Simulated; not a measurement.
in.yaml

```yaml
crystal:
  periodic: [false, false, false]
  atoms:
    - {symbol: Ta, position_ang: [0.000000, 0.000000, 0.000000]}
    - {symbol: Ta, position_ang: [0.000000, 0.000000, 2.421800]}
basis:
  gaussian: {orbitals: def2-SVP}
magnetization: {spin_polarized: false, initial_magnetization: 6}
correlation: {method: fic_mrcisd_q, electrons: outside_noble_gas, active_space: {window: {electrons: 10, orbitals: 11}}}
```

```sh
$ dft run in.yaml --threads 1 --pin off --events-out ev --progress --plain --max-ram 2393MiB
```

Log:

```
634 factors; integrals over basis functions are off by at most 8.6e-4 eV
mean field evaluation 1: about -3059.8325 eV, gradient 1.6e1 eV
mean field evaluation 2: about -3059.8339 eV, gradient 1.6e1 eV
mean field evaluation 4: about -3060.8110 eV, gradient 2.1e0 eV
mean field evaluation 8: about -3060.8517 eV, gradient 1.5e-1 eV
mean field evaluation 16: about -3060.8527 eV, gradient 9.6e-4 eV
mean field evaluation 32: about -3061.4303 eV, gradient 1.7e-5 eV
mean field evaluation 64: about -3060.8447 eV, gradient 3.6e-1 eV
mean field evaluation 96: about -3060.4013 eV, gradient 2.4e-6 eV
mean field evaluation 128: about -3061.2352 eV, gradient 2.8e-1 eV
mean field evaluation 160: about -3061.4296 eV, gradient 1.1e-1 eV
...
mean field -3061.45820914 eV, -112.5065140550 hartree, gradient 7.8e-6 eV, S^2 12.000000; 32 other end points of the search recorded, 0 dependent functions left out
reference -3060.96067628 eV, -112.4882300595 hartree; 16, 10 occupied and 48, 54 virtual orbitals, 634 factors
state -3063.76376096 eV, -112.5912415216 hartree
...
state -3063.76376096 eV, -112.5912415216 hartree; corrected -3067.89109740 eV, -112.7429183383 hartree
state -3063.59310152 eV, -112.5849699027 hartree
...
contracted CI cycle   2: correlation -3.71172287 eV, -0.1364032995 hartree, residual 2.68e0 eV
contracted CI cycle   3: correlation -3.90643089 eV, -0.1435586874 hartree, residual 8.15e-1 eV
contracted CI cycle   4: correlation -3.93006934 eV, -0.1444273842 hartree, residual 3.45e-1 eV
contracted CI cycle   5: correlation -3.93379859 eV, -0.1445644317 hartree, residual 1.26e-1 eV
contracted CI cycle   6: correlation -3.93433604 eV, -0.1445841825 hartree, residual 5.36e-2 eV
contracted CI cycle   7: correlation -3.93443948 eV, -0.1445879841 hartree, residual 2.53e-2 eV
contracted CI cycle   8: correlation -3.93446302 eV, -0.1445888491 hartree, residual 1.25e-2 eV
contracted CI cycle   9: correlation -3.93446831 eV, -0.1445890436 hartree, residual 5.21e-3 eV
contracted CI cycle  10: correlation -3.93446917 eV, -0.1445890751 hartree, residual 2.04e-3 eV
contracted CI cycle  11: correlation -3.93446930 eV, -0.1445890799 hartree, residual 7.77e-4 eV
state -3063.59310152 eV, -112.5849699027 hartree; corrected -3068.02724530 eV, -112.7479216813 hartree
state -3063.59310152 eV, -112.5849699027 hartree; corrected -3068.02724530 eV, -112.7479216813 hartree
the orbitals are reached from a further start. From the first start the search ends at -3063.76204224 eV, -112.5911783597 hartree
WARN: the results are in doubt because another end's mean lies 0.171 eV lower, and its corrected mean 0.136 eV higher
Total energy: -3068.02724530 eV, -112.7479216813 hartree
In doubt: another end's mean lies 0.171 eV lower, and its corrected mean 0.136 eV higher
```

Natural occupations: 1.9325 1.8530 1.0163 1.0076 1.0037 0.9891 0.9696 0.9296 0.1437 0.0890 0.0661.

Ran on 1 thread of Arm Neoverse V2, shared host: 1.8 min wall, 0.98 GiB peak host memory.
